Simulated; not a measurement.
Reaction: CH3O2+ (SMILES O=C[OH2+]) → CH3O2+ (SMILES OC=[OH+])
Each species at its own B3LYP-D3(BJ)/def2-TZVP minimum, one conformer. The product is the C2v conformer of HC(OH)2+ with both O-H bonds turned towards the other oxygen; its lowest conformer has one O-H turned away (Cs), so the energy here isn't that between the lowest conformers.

Wanted: isomerisation energy (electronic), in kJ/mol. UHF or UKS for unpaired electrons; spin-orbit terms are left out. CBS(X,Y): correlation extrapolated as X^-3, Hartree-Fock from the larger set (Q,5: extrapolated as (X+1)exp(-9√X)). A bracket is a step between two methods taken in the basis named. Functionals run without relativity, which enters their misses. Double hybrids freeze cores in their MP2 part. '+ core + X2C': CCSD(T) terms for core correlation (cc-pwCVTZ) and scalar relativity (cc-pVTZ-DK).

CCSD(T)/CBS(cc-pVQZ,cc-pV5Z) + [CCSDT(Q) - CCSD(T)]/cc-pVDZ + core + X2C gives -71.9 kJ/mol.

Problem. How far off this value is PBE/def2-TZVPD, in which direction, and which of these levels come nearer: r2SCAN/def2-TZVPD, B2PLYP/def2-TZVPD, CCSD(T)/CBS(cc-pVQZ,cc-pV5Z) + core + X2C?

Solution. PBE gives -73.6 kJ/mol, 1.7 kJ/mol below it. Differences of the others: r2SCAN/def2-TZVPD -6.5; B2PLYP/def2-TZVPD 1.9; CCSD(T)/CBS(cc-pVQZ,cc-pV5Z) + core + X2C -1.1 kJ/mol. Nearer than PBE: CCSD(T)/CBS(cc-pVQZ,cc-pV5Z) + core + X2C.
